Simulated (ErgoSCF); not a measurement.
# A workflow on ClF (chlorine monofluoride)

Aim: a series of 9 runs (BLYP/6-31G*, UBLYP/6-31G*, CAM-B3LYP/6-311G**) of ClF. The setting varied is the sparse threshold. 

The calculation is run with ErgoSCF 3.8.

9 further runs of the same task are left out: 9 set aside as unsound or not needed. Runs told in other sessions of the task aren't counted.

## Step 1: The system as given

ClF has 2 atoms, charge 0, and is taken as a singlet. As SMILES, `FCl`. The coordinates come from a GFN2-xTB relaxation.

Bond lengths: F1–Cl2 1.682 Å.

## Step 2: A single-point energy at BLYP/6-31G(d) (spherical functions, sparse threshold 1e-06) (run 1)

geom.xyz

```xyz
2
ClF
F      0.000000     0.000000     0.000000
Cl     0.000000     0.000000     1.682250
```

ergo.in

```
set_nthreads(1)
basis = "6-31G*"
scf.convergence_threshold = 1e-06
scf.max_number_of_iterations = 70
mat.sparse_threshold = 1e-06
tmpdir = "."
scf.output_mulliken_pop = 1
molecule "geom.xyz"
run "BLYP"
```

The basis set 6-31G* is read from a file made from the Basis Set Exchange's data (not shown).

Run with:

```
$ ergo ergo.in
```

Log:

```text
[...]
INDF Weighted mixed functional:
[...]
INSC Energy   1 =       -333.03692383128
[...]
INDE PURIFICATION CONVERGED after 44 iterations
[...]
INDE PURIFICATION CONVERGED after 31 iterations
[...]
ERDE Error in purification: Puri->info.converged() returned false.
ERDE get_dens_from_fock  (GetDensFromFock class) : error while getting density matrix; trying with diagonalization instead.
[...]
INDE PURIFICATION CONVERGED after 35 iterations
[...]
INDE PURIFICATION CONVERGED after 35 iterations
[...]
INDE E(LUMO) - E(HOMO) <=          0.13165255923 =          3.58244865661 eV
[...]
INSC Energy  26 =       -559.91769318244  ( diff      0.000000000000455 )
[...]
RESC CONVERGED after  26 iterations.
RESC FINAL ENERGY:       -559.91769318244
[...]
INSC SCF: dipole_moment_x [atomic units] =      -0.00000000
INSC SCF: dipole_moment_y [atomic units] =      -0.00000000
INSC SCF: dipole_moment_z [atomic units] =       0.35538333
[...]
```

It took 2.7 s on 1 thread of Arm Neoverse V2, shared host; peak memory 0.26 GiB.

## Step 3: The doublet cation: the energy at UBLYP/6-31G(d) (spherical functions, sparse threshold 1e-06) (run 2)

geom.xyz is that of step 2.

ergo.in

```
set_nthreads(1)
basis = "6-31G*"
scf.output_mulliken_pop = 1
spin_polarization = 1
mat.sparse_threshold = 1e-06
charge = 1
tmpdir = "."
scf.max_number_of_iterations = 70
scf.convergence_threshold = 1e-06
molecule "geom.xyz"
run "BLYP"
```

The basis set 6-31G* is read from a file made from the Basis Set Exchange's data (not shown).

Run with:

```
$ ergo ergo.in
```

Log:

```text
[...]
INDF Weighted mixed functional:
[...]
INSC Energy   1 =       -324.86661031687
[...]
INDE PURIFICATION CONVERGED after 88 iterations
[...]
INDE PURIFICATION CONVERGED after 47 iterations
[...]
ERDE Error in purification: Puri->info.converged() returned false.
ERDE get_dens_from_fock  (GetDensFromFock class) : error while getting density matrix; trying with diagonalization instead.
[...]
ERDE Error in purification: Puri->info.converged() returned false.
ERDE get_dens_from_fock  (GetDensFromFock class) : error while getting density matrix; trying with diagonalization instead.
[...]
INDE PURIFICATION CONVERGED after 51 iterations
[...]
INDE E(LUMO) - E(HOMO) <=          0.00394552022 =          0.10736307508 eV
[...]
INSC Energy  49 =       -559.47072520016  ( diff     -0.000000000008981 )
[...]
RESC CONVERGED after  49 iterations.
RESC FINAL ENERGY:       -559.47072520016
RESC FINAL <S2> =          0.75123341585
[...]
INSC SCF: dipole_moment_x [atomic units] =      -0.00000000
INSC SCF: dipole_moment_y [atomic units] =      -0.00000000
INSC SCF: dipole_moment_z [atomic units] =       2.73597950
[...]
```

Wall time 6.3 s (1 thread of Arm Neoverse V2, shared host); peak memory 0.26 GiB.

Runs 3 to 8 aren't shown in full; the table further down has their settings and results.

## Step 4: The energy at CAM-B3LYP/6-311G(d,p) (sparse threshold 1e-10) (run 9)

ergo.in

```
set_nthreads(1)
molecule_inline Angstrom
F        0.000000       0.000000       0.000000
Cl       0.000000       0.000000       1.682250
EOF
mat.sparse_threshold = 1e-10
scf.convergence_threshold = 1e-06
basis = "6-311G**"
scf.output_mulliken_pop = 1
tmpdir = "."
scf.max_number_of_iterations = 70
run "Camb3lyp"
```

The basis set 6-311G** is read from a file made from the Basis Set Exchange's data (not shown).

Run with:

```
$ ergo ergo.in
```

Log:

```text
[...]
INSC SCF_general constructor, number of basis functions: 44
[...]
INSC Energy   1 =       -354.26704970256
[...]
INDE PURIFICATION CONVERGED after 70 iterations
[...]
INDE PURIFICATION CONVERGED after 42 iterations
[...]
INDE PURIFICATION CONVERGED after 43 iterations
[...]
INDE PURIFICATION CONVERGED after 43 iterations
[...]
INDE E(LUMO) - E(HOMO) <=          0.37360886741 =         10.16641524475 eV
[...]
INSC Energy  13 =       -559.97720645773  ( diff     -0.000000000013870 )
[...]
RESC CONVERGED after  13 iterations.
RESC FINAL ENERGY:       -559.97720645773
[...]
INSC SCF: dipole_moment_x [atomic units] =      -0.00000000
INSC SCF: dipole_moment_y [atomic units] =       0.00000000
INSC SCF: dipole_moment_z [atomic units] =       0.50666052
[...]
```

It took 2.8 s on 1 thread of Arm Neoverse V2, shared host; peak memory 0.26 GiB.

## Step 5: The series

| run | level | sparse threshold | partner | energy (Eh) | dipole moment (D) | wall time |
| --- | --- | --- | --- | --- | --- | --- |
| 1 | BLYP/6-31G* (spherical functions, sparse threshold 1e-06) | 1e-06 | base | -559.917693 | 0.90 | 2.7 s |
| 2 | UBLYP/6-31G* (spherical functions, sparse threshold 1e-06) | 1e-06 | cation | -559.470725 | – | 6.3 s |
| 3 | BLYP/6-31G* (spherical functions, sparse threshold 1e-08) | 1e-08 | base | -559.917693 | 0.90 | 2.6 s |
| 4 | UBLYP/6-31G* (spherical functions, sparse threshold 1e-08) | 1e-08 | cation | -559.470725 | – | 6.3 s |
| 5 | BLYP/6-31G* (spherical functions, sparse threshold 1e-10) | 1e-10 | base | -559.917693 | 0.90 | 2.6 s |
| 6 | UBLYP/6-31G* (spherical functions, sparse threshold 1e-10) | 1e-10 | cation | -559.470725 | – | 6.3 s |
| 7 | CAM-B3LYP/6-311G** (sparse threshold 1e-06) | 1e-06 | base | -559.977206 | 1.29 | 2.8 s |
| 8 | CAM-B3LYP/6-311G** (sparse threshold 1e-08) | 1e-08 | base | -559.977206 | 1.29 | 2.8 s |
| 9 | CAM-B3LYP/6-311G** (sparse threshold 1e-10) | 1e-10 | base | -559.977206 | 1.29 | 2.8 s |

## Step 6: Results

```
                                                                                       quantity          value
                                                        run 9, CAM-B3LYP/6-311G**: total energy  -559.97721 Eh
                                                       run 9, CAM-B3LYP/6-311G**: dipole moment         1.29 D
vertical ionisation energy (to the doublet cation), BLYP/6-31G* (run 1, sparse threshold 1e-06)      12.163 eV
vertical ionisation energy (to the doublet cation), BLYP/6-31G* (run 3, sparse threshold 1e-08)      12.163 eV
vertical ionisation energy (to the doublet cation), BLYP/6-31G* (run 5, sparse threshold 1e-10)      12.163 eV
```

In words: At BLYP/6-31G*: the vertical ionisation energy comes to 12.16 eV (280 kcal/mol). At BLYP/6-31G*: removing an electron at fixed nuclei costs 12.16 eV (280 kcal/mol). Over runs 1, 3, 5, 7, 8, 9 the dipole moment (its size) runs from 0.90 D (BLYP/6-31G*) to 1.29 D (CAM-B3LYP/6-311G**). The two ends differ in method and basis. Totals of different functionals can't be ranked against each other. All runs together took 35 s, the longest 6.3 s.
